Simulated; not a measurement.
Two isomers of C3H6OS: A = `C=C(S)OC`, B = `C/C(S)=C/O`.

Isolated molecules relaxed with PBE0-D4/def2-TZVP; ΔE leaves out vibrations. CCSD(T)/CBS is the MP2 limit (def2-TZVPP, def2-QZVPP) plus CCSD(T) − MP2 in def2-TZVPP, frozen cores. Functionals use def2-TZVPP. One conformer a species, not always the lowest.

A:

```xyz
11

C    -1.097   -0.233   -0.949
C    -0.069    0.543   -0.602
S     0.391    1.932   -1.579
O     0.687    0.435    0.506
C     0.407   -0.657    1.356
H    -1.591   -0.071   -1.896
H    -1.471   -1.017   -0.308
H     1.700    1.866   -1.281
H     1.147   -0.618    2.153
H    -0.597   -0.573    1.783
H     0.492   -1.606    0.816
```

B:

Z-matrix (Å, degrees):
```
C
C 1 1.492
H 1 1.094 2 111.2
H 1 1.091 2 110.5 3 -120.2
H 1 1.094 2 111.2 3 119.6
S 2 1.757 1 114.7 3 -59.9
C 2 1.330 1 122.2 3 120.1
H 6 1.342 2 96.5 1 180.0
O 7 1.364 2 122.3 1 -180.0
H 7 1.086 2 120.7 1 -0.0
H 9 0.958 7 109.5 2 -179.9
```

Which isomer does CCSD(T)/CBS put lower? Give the gap. (Best estimate.)

Computed: B, by 49.8 kJ/mol.

Give E(B) − E(A) in kJ/mol with r2SCAN-D4, CCSD/def2-TZVPP, B2PLYP, CCSD(T)/def2-TZVPP, HF/def2-TZVPP, ωB97M-V, MP2/def2-TZVPP. (An estimate is asked.)

The calculation gave: r2SCAN-D4 -45.8, CCSD/def2-TZVPP -45.8, B2PLYP -44.5, CCSD(T)/def2-TZVPP -45.8, HF/def2-TZVPP -38.1, ωB97M-V -45.0, MP2/def2-TZVPP -50.1. None reverses the order clearly.

Largest T1 diagnostic: 0.012.

In def2-TZVPP, CCSD(T) changes the Hartree–Fock value by −7.7 kJ/mol (the triples alone add +0.0 kJ/mol) and MP2 changes it by −12.1 kJ/mol.

Wall-clock times of runs on species here (11 atoms): PBE0-D4/def2-TZVPP single point (2 runs), 2.1 to 2.5 s each; r2SCAN-D4/def2-TZVPP single point (2 runs), 3.5 to 4.2 s each; wB97M-V/def2-TZVPP single point (2 runs), 8 to 10 s each; MP2/def2-QZVPP single point (2 runs), 16 to 20 s each; PBE0-D4/def2-TZVP relaxation (2 runs), 17 to 20 s each; CCSD(T)/def2-TZVPP single point (2 runs), 1.7 to 2.2 min each. They ran on 4 threads of Arm Neoverse V2. The hosts were shared with other jobs. The program was a development build.
